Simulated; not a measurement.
**What a trial cell of TaGa relaxes into**

Level of theory: DFT PBE, scalar-relativistic, plane waves, PAW.

TaGa was placed on the rock salt structure type (Fm-3m, No. 225), with Ta in place of Na, Ga in place of Cl, at a guessed volume.

Input of the last, converged step (default PAW datasets):

```yaml
crystal:
  lattice:
    - [0.0, 2.6206884534, 2.6206884534]
    - [2.6206884534, 0.0, 2.6206884534]
    - [2.6206884534, 2.6206884534, 0.0]
  atoms:
    - { symbol: Ta, position: [0.0, 0.0, 0.0] }
    - { symbol: Ga, position: [0.5, 0.5, 0.5] }
basis:
  ecutwfc: 420
kpoints:
  mp_grid: { grid: [18, 18, 18] }
hamiltonian:
  xc: pbe
scf:
  occupations: { method: gaussian, width: 0.1 }
output:
  forces: true
  stress: true
  eigenvalues: true
relax:
  adjacent_minimum: "off"
  f_tol: 0.01
  max_steps: 80
  cell: { stress_tol: 0.05 }
```

Launched as:

```bash
dft run input.yaml --threads 1 --pin off --max-ram 2560MiB --backend cpu --events-out ev --progress --plain --runs-dir out
```

Time: 24 s on 1 thread of Arm Neoverse V1 (shared host), peak memory 0.41 GiB.

The program printed at the end:

```
SCF converged after 5 iterations
Free energy (F): -13714.800133 eV
Harris-Foulkes:  -13714.800133 eV  (|F-HF|=3.64e-12)
Internal energy: -13714.796954 eV  (E = F + TS)
E sigma→0 (E₀):  -13714.798543 eV
Entropy (-TS):   -0.003179 eV (-1.589 meV/atom)
Fermi energy:    14.629132 eV
--- Per-component energies (eV) ---
  E_band       = -136.770232
  E_kinetic    = 481.767425
  E_local      = -2379.626363  (includes V_loc(G=0)·N_el)
  E_nonlocal   = 434.650044
  E_hartree    = 1052.254864
  E_xc         = -288.697824
  E_vxc        = -263.443418  (∫ρ·V_xc dr)
  E_paw        = -10379.846877  (= ΣΔE_a)
  E_vpaw       = -514.627665  (= ΣTr[D̂ρ^β])
  E_aug_tail   = 0.000065  (compensation charges beyond the density's cutoff)
  E_ewald      = -2635.298288
  E_smearing   = -0.003179  (= −TS)
  E_closure    =  0.000000  (closes the sum)
  Σ components = -13714.800133   (vs F -13714.800133, Δ=0.00e0)
--- Forces (eV/Å), atoms counted from 1 ---
  atom   1  Ta     0.00000000     0.00000000     0.00000000
  atom   2  Ga     0.00000000     0.00000000     0.00000000
  max |Σ_I F_I| component: 4.94e-29 eV/Å
--- Stress (GPa, compression-positive) ---
        0.041517       0.000000       0.000000
        0.000000       0.041517       0.000000
        0.000000       0.000000       0.041517
  P = ⅓ Tr σ = 0.0415 GPa (0.415 kbar)
--- Relaxed structure (2 steps of the walk, 2 accepted, 1 SCFs on fresh bases) ---
  F+E_penalty+E_count = -13714.80013258 eV   max|allowed force component| = 3.418e-29 eV/Å   (the final SCF, on the basis selected at the relaxed cell)
  cell:  # Å, volume = 35.9725 Å³
    - [0.000000, 2.620074, 2.620074]
    - [2.620074, 0.000000, 2.620074]
    - [2.620074, 2.620074, 0.000000]
  atoms:
    - { symbol: Ta, position: [0.000000, 0.000000, 0.000000] }
    - { symbol: Ga, position: [0.500000, 0.500000, 0.500000] }
```

Total energies depend on the potentials used, so only differences within one code and one set of settings carry meaning.

The result has space group Fm-3m (No. 225). Ta is coordinated by 6 Ga at 2.62 Å; Ga has 6 Ta at 2.62 Å.

Against the elements it lies at 0.24 eV/atom. Energies over the elements count from the elements' standard structures at the same level, with no empirical corrections.

The k mesh leaves about 4 meV/atom of noise in metals. Spin–orbit coupling is left out.

A structure relaxed within its symmetry needn't be a true minimum.